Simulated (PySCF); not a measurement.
Numbering as in the mapped SMILES `[F:1][CH:2]([F:3])[O:4][CH:5]=[S:6]`. Hydrogens are named by the atom that carries them.

- PBE0/pcSseg-1 with gauge-including orbitals
- coordinates at the PBE0-D3(BJ)/def2-SVP level
- program: PySCF 2.14
- no solvent, averaged over atoms made equivalent by symmetry, fast rotation or ring inversion, one conformer, non-relativistic Hamiltonian

Scale: ¹³C (σref 184.41) and ¹H (σref 31.27) against TMS; CFCl3 for ¹⁹F (σref 177.25); ¹⁷O (σref 334.56) vs H2O; ³³S (σref 495.66) vs CS2 (reference shieldings calculated alike).

```json
{"atoms": "O4", "nucleus": "¹⁷O", "count": "1", "Hirshfeld charge": "-0.10", "δ (ppm)": "327.0"}
{"atoms": "C2", "nucleus": "¹³C", "count": "1", "Hirshfeld charge": "0.21", "δ (ppm)": "116.7"}
{"atoms": "F1/F3", "nucleus": "¹⁹F", "count": "2", "Hirshfeld charge": "-0.09", "δ (ppm)": "?"}
{"atoms": "H(C2)", "nucleus": "¹H", "count": "1", "Hirshfeld charge": "0.04", "δ (ppm)": "?"}
{"atoms": "H(C5)", "nucleus": "¹H", "count": "1", "Hirshfeld charge": "0.07", "δ (ppm)": "9.01"}
{"atoms": "C5", "nucleus": "¹³C", "count": "1", "Hirshfeld charge": "0.07", "δ (ppm)": "212.2"}
{"atoms": "S6", "nucleus": "³³S", "count": "1", "Hirshfeld charge": "-0.12", "δ (ppm)": "506"}
```

Problem. Estimate the values marked ?.

Solution. 
- H(C2): 7.23 ppm, hydrogen on an sp3 CH bonded to 2 F and O; its carbon carries F and O, hence the downfield position
- F1/F3: -108.0 ppm, fluorine of a CF2 group

Shifts are as computed. Against solution values, carbons near 30 ppm lie about +2 ppm off and those near 130 ppm about +5 ppm. Of 1211 compounds with measured shifts, 218 miss one by over three times the rms of a fit or turn the order of signals round; such compounds aren't used in these exercises. Unscaled 19F shifts against computed CFCl3 carry errors that often reach 10 to 50 ppm. Unscaled 17O shifts of doubly bonded oxygen tend to come out too high, by tens of ppm or more. Experimental scales use liquid or dissolved standards, which lie at an offset from isolated H2O (liquid H2O: subtract about 36 ppm).

Time and hardware: the PBE0/pcSseg-1 NMR shielding run behind this (8 atoms in its input) took 7.6 s of wall time on one thread (processor not recorded).
